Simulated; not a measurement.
# Which method gave which barrier?

Saddle point of CH₇N₃, closed shell (CH₄N₂ ([NH][CH][NH2]) + NH₃ → CH₄N₂ ([NH][CH][NH2]) + NH₃; bonds formed: H1–N7, N5–H6; bonds broken: H1–N2, H6–N7), PBE0-D4/def2-TZVP structure:

H1  (-0.763, 0.233, 0.796)
N2  (0.635, 0.653, 0.960)
C3  (1.259, 0.238, -0.121)
H4  (2.334, 0.441, -0.225)
N5  (0.639, -0.413, -1.083)
H6  (-0.760, -0.521, -0.650)
N7  (-1.562, -0.295, 0.150)
H8  (1.233, 1.136, 1.611)
H9  (1.240, -0.669, -1.850)
H10  (-2.300, 0.318, -0.171)
H11  (-1.955, -1.122, 0.581)
(Å)

Program: an electronic-structure code. Basis: def2-TZVPP, with def2-QZVPP for the basis limit. Cores are frozen in the correlated methods. Extrapolation: Hartree–Fock as exp(−7.88 √X), correlation as X^−2.97. Four methods, as single points on the PBE0-D4 structures, gave these electronic barriers from the start structure: 15.80, 19.00, 25.26, 35.18 kcal/mol.

Task: The methods were, in alphabetical order, BHLYP-D4, HF, PBE-D4, PBE0-D4. Which gave which? (Judge from chemistry; the calculation decides.)

Result: Computed: PBE-D4 15.80; PBE0-D4 19.00; BHLYP-D4 25.26; HF 35.18 kcal/mol. For comparison, CCSD(T) at an estimated basis limit (MP2 extrapolated from triple and quadruple zeta, plus CCSD(T) − MP2 in triple zeta) gives 22.90 kcal/mol.

T1 diagnostic: at most 0.014. The start structure is not quite a true minimum (one mode of 71i cm⁻¹).

Labels in which every atom is bracketed show which atoms are joined, not bond orders.

For scale, one of the runs: CCSD(T)/def2-TZVPP, 222 basis functions (an equivalent command: `dft run in.yaml --threads 4`). The run took 55 s on 4 CPU threads (shared host), with 3.7 GiB of host memory at its peak.
